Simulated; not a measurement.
Input file:

```yaml
crystal:
  periodic: [false, false, false]
  atoms:
    - { symbol: Al, position_ang: [0.0, 0.0, 0.0] }
    - { symbol: H, position_ang: [0.0, 0.0, 1.91] }
    - { symbol: H, position_ang: [1.351, 0.0, -0.78] }
    - { symbol: H, position_ang: [-1.351, 0.0, -0.78] }
    - { symbol: O, position_ang: [0.0869, -1.972, 0.6559] }
    - { symbol: Si, position_ang: [-0.6831, -3.2686, -0.0846] }
    - { symbol: H, position_ang: [0.2217, -4.4137, -0.1261] }
    - { symbol: H, position_ang: [-1.8799, -3.6221, 0.6732] }
    - { symbol: H, position_ang: [-1.0612, -2.8984, -1.4453] }
    - { symbol: H, position_ang: [0.0439, -0.9965, 1.8084] }
basis:
  gaussian: { orbitals: "6-31G*" }
hamiltonian:
  xc: { name: BHLYP }
  dispersion: d4
relax:
  f_tol: 0.15
  max_steps: 25
  restrain:
    - { distance: [0, 4], at: 2.98, k: 30.0 }
    - { distance: [9, 1], at: 1.86, k: 30.0 }
    - { distance: [0, 1], at: 1.56, k: 30.0 }
    - { distance: [9, 4], at: 1.01, k: 30.0 }
```

Run as:

```bash
$ dft run input.yaml --threads 1 --pin off --max-ram 2048MiB --backend cpu --events-out ev --progress --plain --runs-dir out
```

Hardware: 1 thread of Intel(R) Xeon(R) 6975P-C (Granite Rapids), on a shared host.

Roughly how long does this run take, and how much memory?

21 s, with a peak of 0.15 GiB, for 11 ionic steps.
